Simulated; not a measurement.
Molecule: chloro-bis(prop-2-enyl)borane, C$_{6}$H$_{10}$BCl (charge 0, singlet). SMILES: C=CCB(Cl)CC=C
Coordinates optimised at B3LYP-D3(BJ)/def2-TZVP:
```xyz
18

C      2.4981     0.9457     1.2512
C      1.6641     1.1869     0.2470
C      1.4591     0.2766    -0.9377
B      0.0555    -0.3966    -0.7456
Cl    -0.0104    -2.1031    -0.2672
C     -1.3025     0.3811    -0.8964
C     -2.0589     0.4444     0.4020
C     -2.3109     1.5575     1.0789
H      2.5825     1.6259     2.0886
H      3.1266     0.0629     1.2680
H      1.0435     2.0771     0.2791
H      2.2673    -0.4519    -1.0006
H      1.4540     0.8741    -1.8566
H     -1.1324     1.3905    -1.2785
H     -1.9097    -0.1530    -1.6391
H     -2.3859    -0.5089     0.8046
H     -2.8448     1.5366     2.0199
H     -1.9955     2.5291     0.7155
```


Quantity: enthalpy of formation at 298 K (from the atomisation energy, B3LYP-D3(BJ)/def2-TZVP harmonic zero-point and thermal terms from the program, and the atoms' enthalpies of formation in the G2/97 table, which holds older values for B and Si; no spin-orbit terms, and no core term in the frozen-core levels), in kcal/mol. Valence correlation only, unless marked. Open shells are spin-unrestricted. Spin-orbit coupling is left out. Non-relativistic unless marked X2C. The coupled-cluster limit lacks core correlation, which all-electron functionals hold. CBS(X,Y): correlation extrapolated as X^-3; Hartree-Fock from the larger set. [CCSD(T)-MP2]/basis is that difference in the basis named.

```csv
level,program,enthalpy of formation at 298 K (kcal/mol)
r2SCAN-D3(BJ)/def2-TZVPD,unnamed code + dftd3,-18.5
PBE0-D4/def2-TZVP,unnamed code + dftd4,-28.6
PBE0/def2-TZVPD,unnamed code,-19.6
HSE06-D4/def2-TZVPD,unnamed code + dftd4,-30.1
```

### Question
Predict the RI-MP2/CBS(aug-cc-pV(T+d)Z,aug-cc-pV(Q+d)Z)+[CCSD(T)-MP2]/aug-cc-pV(T+d)Z result.

### Answer
-5.4 kcal/mol, so HSE06-D4/def2-TZVPD differs from it by -24.7 kcal/mol.
